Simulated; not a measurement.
Basis-set extrapolation for `O=S1(=O)CC1` (PBE0-D4/def2-TZVP geometry, frozen core). Multiplicity 1, RHF reference.

|  | cc-pV(T+d)Z | cc-pV(Q+d)Z |
| --- | --- | --- |
| HF | -625.333228 | -625.356758 |
| MP2 correlation | -0.997745 | -1.074153 |
| CCSD(T) correlation | -1.058534 | -1.130613 |

Energies in hartree. Use E(X) = E(∞) + A·exp(−5.46·√X) for Hartree–Fock and E(X) = E(∞) + B·X^(−3.05) for correlation, with X = 3 and 4.

**Question.** What is the CCSD(T) energy at the basis-set limit?

**Answer.** HF limit: -625.356758 + (-0.023530) × 0.30130 = -625.36385. Correlation limit: -1.130613 + (-0.072079) × 0.71189 = -1.18193. Total: -626.54578 hartree, 404.4 kJ/mol below CCSD(T)/cc-pV(T+d)Z.

Wall-clock time of a run on this molecule: PBE0-D4/def2-TZVP vibrational analysis, 52 s. It ran on one NVIDIA H100 GPU, with 2 threads of AMD EPYC 7R13. Shared host and GPU; development build.
